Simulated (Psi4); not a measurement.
# UMP2/6-31G(d) (density fitting with def2-universal-jkfit, density fitting for correlation, spherical functions, sweep point 3) run of [S2]−

Aim: the vertical doublet–quartet gap of [S2]− at UMP2/6-31G* (density fitting with def2-universal-jkfit, density fitting for correlation, spherical functions, sweep point 3), from 2 runs. 

The results are computed with Psi4 1.11.

4 further runs of the same task are left out: 2 that didn't finish, 2 set aside as unsound or not needed.

### Step 1. Starting point

[S2]− has 2 atoms, charge -1, and is taken as a doublet. The coordinates come from a GFN2-xTB relaxation.

Bond lengths: S1–S2 1.977 Å.

### Step 2. The energy at UMP2/6-31G(d) (density fitting with def2-universal-jkfit, density fitting for correlation, spherical functions, sweep point 3)

File calc.py:

```python
import psi4

psi4.set_memory(1600000000)
psi4.set_num_threads(1)
psi4.core.set_output_file('s2.out', False)

mol = psi4.geometry("""
-1 2
S      0.678550    -0.576410    -0.430000
S     -0.678550     0.576410     0.430000
symmetry c1
""")

options = {'basis': '6-31G*', 'reference': 'uhf', 'puream': True, 'scf_type': 'df', 'num_frozen_docc': 10, 'df_basis_scf': 'def2-universal-jkfit', 'maxiter': 150}
psi4.set_options(options)

energy_value, wavefunction = psi4.energy('mp2', molecule=mol, return_wfn=True)
print(f'total energy {energy_value:.8f} hartree = {energy_value * 27.211386:.5f} eV')
```

Started as:

```console
$ python calc.py
```

s2.out:

```text
[...]
  Running in c1 symmetry.
[...]
  Nuclear repulsion =   68.507049192630959
[...]
  Multiplicity = 2
[...]
  Nalpha       = 17
  Nbeta        = 16
[...]
    Number of basis functions: 36
[...]
   @DF-UHF iter   1:  -795.01279241260795   -5.20183e-01   5.02780e-03 DIIS/ADIIS
[...]
   @DF-UHF iter  10:  -795.04300386983880   -5.91172e-12   6.37662e-09 DIIS
[...]
   @S^2 Observed:                7.633354771E-01
[...]
    Orbital Energies [Eh]
    ---------------------
    Alpha Occupied:
       1A    -91.708496     2A    -91.708461     3A     -8.723328
       4A     -8.723121     5A     -6.411967     6A     -6.411945
       7A     -6.404080     8A     -6.403525     9A     -6.400123
      10A     -6.400096    11A     -0.804298    12A     -0.574691
      13A     -0.256015    14A     -0.246724    15A     -0.221992
      16A     -0.114913    17A     -0.076909
    Alpha Virtual:
      18A      0.359697    19A      0.644470    20A      0.669739
      21A      0.728646    22A      0.747446    23A      0.751398
      24A      0.767827    25A      0.790549    26A      0.890931
[...]
  @DF-UHF Final Energy:  -795.04300386983880
   => Energetics <=
    Nuclear Repulsion Energy =             68.5070491926309586
    One-Electron Energy =               -1244.3835356257918647
    Two-Electron Energy =                 380.8334825633219225
    Total Energy =                       -795.0430038698389126
  UHF NO Occupations:
  HONO-2 :   15  A 1.9985753
  HONO-1 :   16  A 1.9956648
[...]
 Multipole Moments:
 ------------------------------------------------------------------------------------
     Multipole            Electronic (a.u.)      Nuclear  (a.u.)        Total (a.u.)
 ------------------------------------------------------------------------------------
 L = 1.  Multiply by 2.5417464519 to convert [e a0] to [Debye]
 Dipole X            :         -0.0000000            0.0000000           -0.0000000
 Dipole Y            :          0.0000000            0.0000000            0.0000000
 Dipole Z            :          0.0000000            0.0000000            0.0000000
 Magnitude           :                                                    0.0000000
[...]
```

The script printed:

```text
total energy -795.26717330 hartree = -21640.32203 eV
```

Wall time 1.6 s (1 thread of Intel Xeon Platinum 8488C (Sapphire Rapids), shared host); peak memory 0.19 GiB.

### Step 3. The quartet

File job.py:

```python
import psi4

psi4.set_memory(1600000000)
psi4.set_num_threads(1)
psi4.set_output_file('output.dat', False)

molecule = psi4.geometry("""
-1 4
S      0.678550    -0.576410    -0.430000
S     -0.678550     0.576410     0.430000
units angstrom
symmetry c1
""")

options = {'reference': 'uhf', 'puream': True, 'scf_type': 'df', 'num_frozen_docc': 10, 'df_basis_scf': 'def2-universal-jkfit', 'maxiter': 150}
psi4.set_options(options)

e, wfn = psi4.energy("mp2/6-31G*", return_wfn=True)
print(f'total energy {e:.8f} hartree = {e * 27.211386:.5f} eV')
```

Started as:

```console
$ python job.py
```

output.dat:

```text
[...]
  Running in c1 symmetry.
[...]
  Nuclear repulsion =   68.507049192630959
[...]
  Multiplicity = 4
[...]
  Nalpha       = 18
  Nbeta        = 15
[...]
    Number of basis functions: 36
[...]
   @DF-UHF iter   1:  -794.89160169824288   -3.98992e-01   5.14914e-03 ADIIS/DIIS
[...]
   @DF-UHF iter  10:  -794.92517035189678   -4.20641e-12   6.14264e-09 DIIS
[...]
   @S^2 Observed:                3.779218753E+00
[...]
    Orbital Energies [Eh]
    ---------------------
    Alpha Occupied:
       1A    -91.718531     2A    -91.718494     3A     -8.736091
       4A     -8.735956     5A     -6.420095     6A     -6.420095
       7A     -6.420056     8A     -6.420056     9A     -6.417580
      10A     -6.417065    11A     -0.848895    12A     -0.636700
      13A     -0.307017    14A     -0.276586    15A     -0.276586
      16A     -0.138237    17A     -0.138237    18A      0.056362
    Alpha Virtual:
      19A      0.628722    20A      0.648255    21A      0.715004
      22A      0.715004    23A      0.715644    24A      0.749990
      25A      0.749990    26A      0.848151    27A      1.080499
[...]
  @DF-UHF Final Energy:  -794.92517035189678
   => Energetics <=
    Nuclear Repulsion Energy =             68.5070491926309586
    One-Electron Energy =               -1244.0377919234192632
    Two-Electron Energy =                 380.6055723788914520
    Total Energy =                       -794.9251703518967815
  UHF NO Occupations:
  HONO-2 :   16  A 1.0000000
  HONO-1 :   17  A 1.0000000
[...]
 Multipole Moments:
 ------------------------------------------------------------------------------------
     Multipole            Electronic (a.u.)      Nuclear  (a.u.)        Total (a.u.)
 ------------------------------------------------------------------------------------
 L = 1.  Multiply by 2.5417464519 to convert [e a0] to [Debye]
 Dipole X            :         -0.0000000            0.0000000           -0.0000000
 Dipole Y            :          0.0000000            0.0000000            0.0000000
 Dipole Z            :          0.0000000            0.0000000            0.0000000
 Magnitude           :                                                    0.0000000
[...]
```

On the terminal:

```text
total energy -795.15428518 hartree = -21637.25018 eV
```

It took 1.6 s on 1 thread of Intel Xeon Platinum 8488C (Sapphire Rapids), shared host; peak memory 0.19 GiB.

### Step 4. Outcome

Level: UMP2/6-31G* (density fitting with def2-universal-jkfit, density fitting for correlation, spherical functions, sweep point 3), 10 core orbitals frozen.

| quantity | value |
| --- | --- |
| doublet: total energy | -795.26717 Eh |
| doublet: HOMO energy (Hartree–Fock orbitals) (highest over α and β) | -1.70 eV |
| doublet: LUMO energy (Hartree–Fock orbitals) (lowest over α and β) | 6.49 eV |
| doublet: correlation energy (10 core orbitals frozen) | -224.2 mEh |
| doublet: ⟨S²⟩ of the reference determinant | 0.763 |
| quartet: total energy | -795.15429 Eh |
| quartet: HOMO energy (Hartree–Fock orbitals) (highest over α and β) | 1.53 eV |
| quartet: LUMO energy (Hartree–Fock orbitals) (lowest over α and β) | 6.68 eV |
| quartet: correlation energy (10 core orbitals frozen) | -229.1 mEh |
| quartet: ⟨S²⟩ of the reference determinant | 3.779 |
| vertical energy of the quartet above the doublet | 3.072 eV |

In words: At this shape the quartet lies 3.07 eV (296 kJ/mol) above the doublet. The HOMO (quartet) lies at positive energy, 1.53 eV: the electron is unbound at this level or held by a compact basis; values depend on the basis.
